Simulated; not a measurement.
A run for the program: U-wB97X-V/cc-pV(T+d)Z on PH, 2S+1 = 3, a point of a bond scan (R = 4.571 Å). Files ending in .json are basis or fitting sets from the Basis Set Exchange.

Input:
```yaml
crystal:
  periodic: [false, false, false]
  atoms:
    - {symbol: P, position_ang: [-0.00000000, -0.00000000, -0.08928315]}
    - {symbol: H, position_ang: [0.00000000, 0.00000000, 4.48201426]}
basis:
  gaussian:
    orbitals: cc-pV_T+d_Z.json
hamiltonian:
  xc: {name: wB97X-V}
magnetization: {spin_polarized: true, initial_magnetization: 2}
```

It printed:

```
WARN dft: RAYON_NUM_THREADS=2 ignored (pool sized by the plan → 2); use --threads N
Functional definition: wB97X-V
integrals: 0.01 GiB planned
373 factors; their error is unknown
integrals: 0.04 GiB planned
66 factors; integrals over basis functions are off by at most 1.1e-4 eV
mean field: 0.17 GiB planned
mean field evaluation 1: about -9290.5588 eV, gradient 1.3e1 eV
mean field evaluation 2: about -9284.8682 eV, gradient 2.2e1 eV
mean field evaluation 4: about -9295.1792 eV, gradient 5.4e0 eV
mean field evaluation 8: about -9294.7403 eV, gradient 4.1e0 eV
mean field evaluation 16: about -9298.3178 eV, gradient 7.5e-4 eV
mean field -9298.31775783 eV, -341.7068749742 hartree, gradient 7.6e-5 eV, S^2 2.999472; 0 other end points of the search recorded, 0 dependent functions left out
reference -9298.31776115 eV, -341.7068750960 hartree; 9, 7 occupied and 44, 46 virtual orbitals, 373 factors
Total energy: -9298.31776115 eV, -341.7068750960 hartree
```

Self-consistency was reached. Its determinant has ⟨S²⟩ = 3.00, a mixture of spin states.

Cost: roughly 1.7 core-seconds.
